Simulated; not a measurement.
Calculated with an electronic-structure code (gas phase, PBE0-D4/def2-TZVP geometries, no zero-point term in ΔE). CBS: MP2 limit from def2 TZ/QZ plus the TZ coupled-cluster correction, frozen cores. This one scheme is used for every species. Double bonds are as drawn, so ΔE can hold a change between cis and trans. DFT in def2-TZVPP. B3LYP here is the variant with VWN-RPA as its local correlation; programs differ in this. Each species was taken in one conformer, which may not be the lowest.

`C/N=C(\C)N` + H₂O → `C/N=C(\C)O` + NH₃  (formal hydrolysis of a C–N bond)

`C/N=C(\C)N`:

```xyz
13

C    -0.397    1.670    0.665
N    -0.637    0.279    0.945
C    -0.111   -0.592    0.185
C     0.726   -0.301   -1.028
N    -0.249   -1.925    0.498
H    -0.955    2.281    1.376
H     0.663    1.944    0.762
H    -0.717    1.968   -0.344
H     1.612    0.270   -0.741
H     1.057   -1.209   -1.532
H     0.167    0.312   -1.738
H    -0.938   -2.111    1.209
H    -0.222   -2.586   -0.258
```

H₂O:

```xyz
3

O     0.271   -0.118    0.253
H    -0.575   -0.532    0.068
H     0.304    0.650   -0.321
```

`C/N=C(\C)O`:

```xyz
12

C    -0.450    0.770   -1.391
N     0.010    1.128   -0.073
C     0.263    0.209    0.752
C     0.147   -1.266    0.548
O     0.695    0.531    1.988
H    -0.624    1.677   -1.970
H     0.281    0.163   -1.939
H    -1.392    0.207   -1.367
H    -0.881   -1.529    0.291
H     0.443   -1.808    1.443
H     0.778   -1.580   -0.288
H     0.730    1.498    2.006
```

NH₃:

Z-matrix (Å, degrees):
```
N
H 1 1.013
H 1 1.013 2 107.1
H 1 1.013 2 107.1 3 -114.5
```

Problem. Is it downhill or uphill in electronic energy at CCSD(T)/CBS, and by how much? (Best estimate.)

Solution. Computed: Nearly level: ΔE = -0.5 kJ/mol.

Problem. What do these levels give: PBE-D4, PBE0-D4, B3LYP-D4, ωB97M-V, B3LYP, MP2/def2-TZVPP, CCSD/def2-TZVPP, CCSD(T)/def2-TZVPP, HF/def2-QZVPP, SCS-MP2/def2-QZVPP, MP2/CBS(def2), CCSD/CBS(def2)? (An estimate is asked.)

Solution. Computed: PBE-D4 -3.6, PBE0-D4 -2.3, B3LYP-D4 -3.4, ωB97M-V -5.7, B3LYP -6.6, MP2/def2-TZVPP -0.4, CCSD/def2-TZVPP -4.6, CCSD(T)/def2-TZVPP -4.4, HF/def2-QZVPP -8.7, SCS-MP2/def2-QZVPP -0.8, MP2/CBS(def2) 3.6, CCSD/CBS(def2) -0.6 kJ/mol.

Largest T1 diagnostic among the species: 0.013.

In def2-TZVPP, CCSD(T) changes the Hartree–Fock value by +5.0 kJ/mol (the triples alone add +0.1 kJ/mol) and MP2 changes it by +9.1 kJ/mol. The D4 term adds +3.1 kJ/mol with B3LYP and +1.7 kJ/mol with PBE0; it sums over pairs of atoms, weighted by their polarisabilities, and B3LYP, whose exchange is more repulsive, gets the larger term.

Wall times of runs on species here (3 to 13 atoms): PBE0-D4/def2-TZVPP single point (4 runs), 0.2 to 2.7 s each on 2 to 4 threads; PBE-D4/def2-TZVPP single point (4 runs), 0.25 to 2.7 s each on 2 to 4 threads; wB97M-V/def2-TZVPP single point (4 runs), 0.55 to 12 s each on 2 to 4 threads; CCSD(T)/def2-QZVPP single point (2 runs), 1.4 to 10 s each on 2 threads; PBE0-D4/def2-TZVP relaxation (4 runs), 0.8 to 23 s each on 2 to 4 threads; CCSD(T)/def2-TZVPP single point (4 runs), 0.3 s to 3.5 min each on 2 to 4 threads. They ran on various AMD EPYC, Arm Neoverse and Intel Xeon processors (where recorded). Some hosts were shared, so the times are rough. The program was a development build.
